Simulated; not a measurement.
A run for the program: FCI/6-31G on NH3 (SMILES N), a point of a bond scan (R = 0.811 Å).

Input:
```yaml
crystal:
  periodic: [false, false, false]
  atoms:
    - {symbol: N, position_ang: [0.00036149, -0.00090697, 0.11164536]}
    - {symbol: H, position_ang: [-0.46838361, -0.59008444, -0.18936694]}
    - {symbol: H, position_ang: [-0.27905272, 0.70239527, -0.17948023]}
    - {symbol: H, position_ang: [0.74562886, -0.10777595, -0.18937961]}
basis:
  gaussian:
    orbitals: 6-31G
magnetization: {spin_polarized: false}
correlation: {method: fci, electrons: outside_noble_gas}
```

The head of its log:

```
WARN dft: RAYON_NUM_THREADS=1 ignored (pool sized by the plan → 1); use --threads N
Functional definition: HF
integrals: 0.00 GiB planned
336 factors; integrals over basis functions are off by at most 3.2e-8 eV
mean field: 0.04 GiB planned
mean field evaluation 1: about -1522.0055 eV, gradient 3.3e1 eV
mean field evaluation 2: about -1522.0058 eV, gradient 3.3e1 eV
mean field evaluation 4: about -1524.0281 eV, gradient 1.3e0 eV
mean field evaluation 8: about -1524.0317 eV, gradient 4.5e-6 eV
mean field -1524.03166856 eV, -56.0071307938 hartree, gradient 2.7e-6 eV, S^2 0.000000; 0 other end points of the search recorded, 0 dependent functions left out
1 core orbitals not correlated
reference -1524.03166856 eV, -56.0071307938 hartree; 4, 4 occupied and 10, 10 virtual orbitals, 336 factors
```

Problem. Predict the final total energy.

Solution. -56.1163 hartree.
